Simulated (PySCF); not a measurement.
Gas-phase reaction: 4 H₂CSiH₂ + 4 H = 4 SiH₃ + C₄H₈ (1-butene)

Method: PySCF energies (xtb for GFN2) plus ideal-gas RRHO corrections (1 bar). S°(298 K) at PBE0/def2-TZVP differs from the NASA 1993 table for C₄H₈ (1-butene) (-15 J/mol/K); whether the harmonic model or the table's entry is off was not settled. † marks an energy on the PBE0/def2-TZVP geometry and frequencies; other levels use their own. CCSD(T) freezes the core. 6-31G* has spherical d functions here. Open shells (unrestricted): H (multiplicity 2), SiH₃ (multiplicity 2); the rest are closed-shell singlets. GFN2 has no spin-polarisation term. B3LYP is the form with VWN-RPA correlation. H₂CSiH₂: computed as isolated molecules; such fragments, hydroxides, amides, oligomers or adducts are transient or little studied in the gas. CCSD(T) isn't extrapolated to the basis-set limit. The harmonic model lacks anharmonicity and excited electronic states, which grow with temperature; levels with a mode under 35 cm⁻¹ are left out. Internal rotation in C₄H₈ (1-butene) is treated as a harmonic vibration of one conformer, which makes the entropy rough.

ΔH° and ΔS° at 298 K: B3LYP/6-31G* -931 kJ, -280 J/K; BLYP/def2-TZVP† -835 kJ, -278 J/K; CCSD(T)/def2-SVP† -889 kJ, -278 J/K; GFN2-xTB -1101 kJ, -289 J/K.

Task: With the heat capacities included, give log10 K (1 bar) at 600, 800, 1000, 1200, 2000 K from B3LYP/6-31G*, BLYP/def2-TZVP†, CCSD(T)/def2-SVP†, GFN2-xTB.

Result: 
```
T (K)  B3LYP/6-31G*  BLYP/def2-TZVP†  CCSD(T)/def2-SVP†  GFN2-xTB
-----  ------------  ---------------  -----------------  --------
600            65.7             57.4               62.2      80.1
800            44.9             38.8               42.3      55.6
1000           32.4             27.4               30.3      40.8
1200           23.9             19.8               22.2      30.8
2000            6.9              4.5                5.9      10.8
```
